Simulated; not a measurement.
in.yaml

```yaml
crystal:
  periodic: [false, false, false]
  atoms:
    - {symbol: Al, position_ang: [0.000000, 0.000000, 0.000000]}
    - {symbol: As, position_ang: [0.000000, 0.000000, 2.162000]}
basis:
  gaussian: {orbitals: "6-31G*"}
magnetization: {spin_polarized: false, initial_magnetization: 2}
correlation: {method: sc_nevpt2, electrons: outside_noble_gas, active_space: {window: {electrons: 2, orbitals: 3}}}
accuracy: high
output: {forces: true}
```

```sh
$ dft run in.yaml --threads 1 --pin off --events-out ev --progress --plain --max-ram 2393MiB
```

The program prints:

```
850 factors; integrals over basis functions are off by at most 4.7e-9 eV
mean field evaluation 1: about -67368.4032 eV, gradient 8.1e0 eV
mean field evaluation 2: about -67368.4431 eV, gradient 8.2e0 eV
mean field evaluation 4: about -67368.9376 eV, gradient 1.3e0 eV
mean field evaluation 8: about -67368.9682 eV, gradient 2.5e-1 eV
mean field evaluation 16: about -67368.9769 eV, gradient 1.7e-8 eV
mean field evaluation 32: about -67368.9485 eV, gradient 7.0e-8 eV
mean field evaluation 64: about -67367.9196 eV, gradient 5.2e0 eV
mean field -67368.97688125 eV, -2475.7642360532 hartree, gradient 5.3e-8 eV, S^2 2.000000; 9 other end points of the search recorded, 0 dependent functions left out
reference -67368.97688125 eV, -2475.7642360532 hartree; 24, 22 occupied and 30, 32 virtual orbitals, 850 factors
state -67368.97688125 eV, -2475.7642360532 hartree
state -67368.97688125 eV, -2475.7642360532 hartree; corrected -67372.47364758 eV, -2475.8927398456 hartree
state -67368.94850344 eV, -2475.7631931881 hartree
state -67368.94850344 eV, -2475.7631931881 hartree; corrected -67371.96406427 eV, -2475.8740130045 hartree
state -67368.97688125 eV, -2475.7642360532 hartree; corrected -67372.47364758 eV, -2475.8927398456 hartree
WARN: 1 active orbitals are nearly empty or full. The corrections depend on them more than the energy does, and are more stable in an active space without them
the calculation of the forces begins
Error: an active orbital is full or empty, and SC-NEVPT2 has no forces then: leave it out of the active space
```

The run gave no result to rely on (stopped by an error).

Ran on 1 thread of Arm Neoverse V2, shared host: 9 s wall, 0.14 GiB peak host memory.
